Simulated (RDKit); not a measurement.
# One shape, several levels: C4H6F2 (SMILES C/C=C\C(F)F)

Wanted: a comparison of 3 runs (MMFF94, UFF, extended Hückel) of C4H6F2. Input form: a Python script.

The results are computed with RDKit 2026.09.1.

**1. The molecule**

The species is C4H6F2 (12 atoms), meant as a singlet with charge 0. As SMILES, `C/C=C\C(F)F`. The shape is that of a PBE0-D4/def2-TZVP optimisation. This is a higher conformer, about 8 kJ/mol above the lowest found by a separate search.

Bond lengths: C1–C2 1.489 Å, C2–C3 1.328 Å, C3–C4 1.483 Å, C4–F5 1.363 Å, C4–F6 1.363 Å, C1–H7 1.094 Å, C1–H8 1.094 Å, C1–H9 1.089 Å, C2–H10 1.088 Å, C3–H11 1.086 Å, C4–H12 1.092 Å. Some angles: C1–C2–C3 128.3°, C2–C3–C4 125.8°, C3–C4–F5 110.0°, C3–C4–F6 110.0°, F5–C4–F6 106.3°, C1–C2–H10 114.9°, C3–C2–H10 116.8°, C2–C1–H7 110.2°, C2–C1–H8 110.2°, C2–C1–H9 113.7°.

**2. A single-point energy at MMFF94 (run 1)**

mol.xyz reads:

```xyz
12

C      0.063200    -0.261300    -1.626100
C      0.835000     0.326600    -0.496400
C      0.492700     0.400000     0.784700
C     -0.770300    -0.104500     1.375200
F     -1.440300     0.915100     1.984000
F     -0.497300    -1.019500     2.348500
H      0.642300    -1.056700    -2.104800
H     -0.117700     0.496700    -2.394000
H     -0.898800    -0.676800    -1.329400
H      1.800800     0.745700    -0.770000
H      1.163000     0.861600     1.503600
H     -1.454500    -0.572000     0.664100
```

job.py reads:

```python
# MMFF94 energy with RDKit
import json
import numpy as np
from rdkit import Chem
from rdkit.Chem import AllChem
from rdkit.Chem import rdDetermineBonds

molecule = Chem.MolFromXYZFile("mol.xyz")
rdDetermineBonds.DetermineBonds(molecule, charge=0)
print("perceived SMILES:", Chem.MolToSmiles(Chem.RemoveHs(molecule)))
symbols = [a.GetSymbol() for a in molecule.GetAtoms()]
start = molecule.GetConformer().GetPositions().copy()

props = AllChem.MMFFGetMoleculeProperties(molecule, mmffVariant="MMFF94")
ff = AllChem.MMFFGetMoleculeForceField(molecule, props)
e = ff.CalcEnergy()
g = np.array(ff.CalcGrad()).reshape(-1, 3)
print(f"MMFF94 energy {e:.5f} kcal/mol, gradient norm {np.linalg.norm(g):.4f} kcal/mol/angstrom")
print("atom  type  charge   gradient")
for i, a in enumerate(symbols):
    print(f"{a:<2}{i + 1:<3} {props.GetMMFFAtomType(i):4d} {props.GetMMFFPartialCharge(i):8.4f}  " + " ".join(f"{c:9.4f}" for c in g[i]))
names = ["Bond", "Angle", "StretchBend", "Oop", "Torsion", "VdW", "Ele"]
terms = []
for name in names:
    for other in names:
        getattr(props, f"SetMMFF{other}Term")(other == name)
    terms.append(AllChem.MMFFGetMoleculeForceField(molecule, props).CalcEnergy())
    print(f"{name:<12} {terms[-1]:11.5f} kcal/mol")
json.dump(dict(symbols=symbols, start=start.tolist(), energy=e, gradient=g.tolist(), charges_other=[props.GetMMFFPartialCharge(i) for i in range(len(symbols))], atom_types=[str(props.GetMMFFAtomType(i)) for i in range(len(symbols))], energy_term_names=names, energy_terms=terms), open("results.json", "w"))
```

Run with:

```console
python job.py
```

The program printed:

```text
perceived SMILES: C/C=C\C(F)F
MMFF94 energy 11.54789 kcal/mol, gradient norm 31.2867 kcal/mol/angstrom
atom  type  charge   gradient
C 1      1   0.1382    -1.0081    0.7065    6.1571
C 2      2  -0.2882   -13.3658   -3.3171   16.8791
C 3      2  -0.2882     9.2103    2.0715  -12.8015
C 4      1   0.8182     7.0815    1.4859  -10.3177
F 5     11  -0.3400    -1.9364    3.0714   -0.0670
F 6     11  -0.3400     1.1282   -3.2484    1.1213
H 7      5   0.0000    -0.6418    1.4450   -1.8899
H 8      5   0.0000     0.9795   -1.9102   -1.2241
H 9      5   0.0000     1.3024    0.8280    0.9955
H 10     5   0.1500    -1.4826   -0.4015    1.8262
H 11     5   0.1500    -1.1025   -0.3245    1.0402
H 12     5   0.0000    -0.1646   -0.4065   -1.7191
Bond             0.06183 kcal/mol
Angle            2.13303 kcal/mol
StretchBend     -0.02453 kcal/mol
Oop              0.00000 kcal/mol
Torsion         -4.32188 kcal/mol
VdW              3.06944 kcal/mol
Ele             10.63001 kcal/mol
```

Wall time 0.22 s (1 thread of AMD EPYC 7R32 (Zen 2), shared host).

**3. The energy at UFF (run 2)**

mol.xyz is that of step 2.

ff.py reads:

```python
# UFF energy with RDKit
import json
import numpy as np
from rdkit import Chem
from rdkit.Chem import AllChem
from rdkit.Chem import rdDetermineBonds

m = Chem.MolFromXYZFile("mol.xyz")
rdDetermineBonds.DetermineBonds(m, charge=0)
print("perceived SMILES:", Chem.MolToSmiles(Chem.RemoveHs(m)))
symbols = [a.GetSymbol() for a in m.GetAtoms()]
start = m.GetConformer().GetPositions().copy()

ff = AllChem.UFFGetMoleculeForceField(m)
e = ff.CalcEnergy()
g = np.array(ff.CalcGrad()).reshape(-1, 3)
print(f"UFF energy {e:.5f} kcal/mol, gradient norm {np.linalg.norm(g):.4f} kcal/mol/angstrom")
json.dump(dict(symbols=symbols, start=start.tolist(), energy=e, gradient=g.tolist()), open("results.json", "w"))
```

Run with:

```console
python ff.py
```

The program printed:

```text
perceived SMILES: C/C=C\C(F)F
UFF energy 11.35412 kcal/mol, gradient norm 57.6579 kcal/mol/angstrom
```

Wall time 0.26 s (1 thread of AMD EPYC 7R32 (Zen 2), shared host).

**4. Energy and one-electron properties at extended Hückel (run 3)**

mol.xyz is that of step 3.

ff.py reads:

```python
# eht eht with RDKit
import json
import numpy as np
from rdkit import Chem
from rdkit.Chem import AllChem
from rdkit.Chem import rdDetermineBonds
from rdkit.Chem import rdEHTTools

m = Chem.MolFromXYZFile("mol.xyz")
symbols = [a.GetSymbol() for a in m.GetAtoms()]
start = m.GetConformer().GetPositions().copy()

ok, res = rdEHTTools.RunMol(m, keepOverlapAndHamiltonianMatrices=True)
if not ok:
    raise RuntimeError("the extended Hueckel run failed")
eps = np.array(res.GetOrbitalEnergies())
nel = res.numElectrons
homo = (nel + 1) // 2 - 1
print(f"{res.numOrbitals} orbitals, {nel} valence electrons, sum of one-electron energies {res.totalEnergy:.4f} eV")
for i in range(max(0, homo - 5), min(len(eps), homo + 4)):
    print(f"{i + 1:4d} {eps[i]:10.4f} eV", "(HOMO)" if i == homo else "(LUMO)" if i == homo + 1 else "")
q = np.array(res.GetAtomicCharges())
print("Mulliken charges:", " ".join(f"{a}{i + 1}={c:+.3f}" for i, (a, c) in enumerate(zip(symbols, q))))
op = res.GetReducedOverlapPopulationMatrix()
pairs = [(k, i, op[i * (i + 1) // 2 + k]) for i in range(len(symbols)) for k in range(i) if abs(op[i * (i + 1) // 2 + k]) > 0.1]
print("reduced overlap populations above 0.1")
for k, i, p in pairs:
    print(f"  {symbols[k]}{k + 1}-{symbols[i]}{i + 1} {p:7.3f}")
json.dump(dict(symbols=symbols, start=start.tolist(), energy=res.totalEnergy * 23.060548, homo=eps[homo], lumo=eps[homo + 1] if homo + 1 < len(eps) else None, orbital_energies=eps.round(4).tolist(), charges_mulliken=q.tolist(), bond_orders=[[k + 1, i + 1, round(p, 4)] for k, i, p in pairs], nel=nel), open("results.json", "w"))
```

Run with:

```console
python ff.py
```

The program printed:

```text
30 orbitals, 36 valence electrons, sum of one-electron energies -740.1386 eV
  13   -15.6765 eV
  14   -15.6623 eV
  15   -15.0362 eV
  16   -14.0081 eV
  17   -13.4869 eV
  18   -12.8875 eV (HOMO)
  19    -7.8364 eV (LUMO)
  20     2.3649 eV
  21     4.4730 eV
Mulliken charges: C1=-0.056 C2=-0.002 C3=-0.110 C4=+1.238 F5=-0.602 F6=-0.602 H7=+0.030 H8=+0.030 H9=+0.025 H10=+0.025 H11=+0.034 H12=-0.009
reduced overlap populations above 0.1
  C1-C2   0.800
  C2-C3   1.312
  C3-C4   0.803
  C4-F5   0.480
  C4-F6   0.480
  C1-H7   0.778
  C1-H8   0.778
  C1-H9   0.792
  C2-H10   0.796
  C3-H11   0.793
  C4-H12   0.803
```

Run time: 0.26 s. Hardware: 1 thread of AMD EPYC 7R32 (Zen 2), shared host.

Atomic charges (e):

| atom | Mulliken |
| --- | --- |
| C1 | -0.056 |
| C2 | -0.002 |
| C3 | -0.110 |
| C4 | +1.238 |
| F5 | -0.602 |
| F6 | -0.602 |
| H7 | +0.030 |
| H8 | +0.030 |
| H9 | +0.025 |
| H10 | +0.025 |
| H11 | +0.034 |
| H12 | -0.009 |

**5. All runs side by side**

| run | level | task | energy (Eh) | largest force (eV/Å) | wall time |
| --- | --- | --- | --- | --- | --- |
| 1 | MMFF94 | energy | 0.018403 | 0.945 | 0.22 s |
| 2 | UFF | energy | 0.018094 | 1.530 | 0.26 s |
| 3 | extended Hückel | properties | -27.199590 | – | 0.26 s |

**6. Outcome**

| quantity | value |
| --- | --- |
| run 3: sum of orbital energies | -27.19959 Eh |
| run 3: HOMO energy | -12.89 eV |
| run 3: LUMO energy | -7.84 eV |
| run 3: HOMO–LUMO gap | 5.05 eV |

What this shows: Force-field and semi-empirical energies have zeros of their own, so their totals don't compare. All runs together took 0.74 s, the longest 0.26 s.
